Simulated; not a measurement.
Input file:

```yaml
crystal:
  periodic: [false, false, false]
  atoms:
    - {symbol: Ge, position_ang: [0.013073, 0.023622, -0.023678]}
    - {symbol: H, position_ang: [0.574376, 1.057547, 1.008913]}
    - {symbol: H, position_ang: [-1.551246, -2.802959, 2.809615]}
    - {symbol: H, position_ang: [-0.546151, 1.054439, -1.060496]}
    - {symbol: H, position_ang: [0.580856, -1.011431, -1.051586]}
basis:
  gaussian: {orbitals: STO-3G}
total_charge: 1
magnetization: {spin_polarized: false, initial_magnetization: 1}
correlation: {method: fic_mrcisd_q, electrons: outside_noble_gas, active_space: {window: {electrons: 3, orbitals: 3}, states: [{multiplicity: 2, weights: [1, 1, 1, 1, 1, 1, 1, 1, 1, 1, 1, 1, 1, 1, 1, 1, 1, 1, 1, 1, 1, 1, 1, 1, 1, 1, 1, 1, 1, 1]}]}}
scf: {lower_state_search: light}
```

```sh
$ dft run in.yaml --threads 1 --pin off --events-out ev --progress --plain --max-ram 2393MiB
```

Task: What does the program do with this input?

Result: Stopped by an error. The input was made wrong on purpose (impossible set of states or weights), so the run isn't a sound calculation of what was asked.
```
266 factors; integrals over basis functions are off by at most 3.3e-8 eV
mean field evaluation 1: about -55876.2134 eV, gradient 7.3e0 eV
mean field evaluation 2: about -55876.2134 eV, gradient 7.3e0 eV
mean field evaluation 4: about -55882.7566 eV, gradient 4.4e0 eV
mean field evaluation 8: about -55878.0203 eV, gradient 8.7e0 eV
mean field evaluation 16: about -55882.8627 eV, gradient 3.9e-1 eV
mean field -55882.86401296 eV, -2053.6573737104 hartree, gradient 2.2e-6 eV, S^2 0.750000; 1 other end points of the search recorded, 0 dependent functions left out
reference -55882.86401296 eV, -2053.6573737104 hartree; 18, 17 occupied and 4, 5 virtual orbitals, 266 factors
Error: 30 states are sought, and the space of determinants holds 8 states of this symmetry and spin
```

The calculation behind this (5 atoms in its input) lasted 0.12 s of wall time on one thread of Arm Neoverse V2. The host was shared, so the time is rough. The program was a development build.
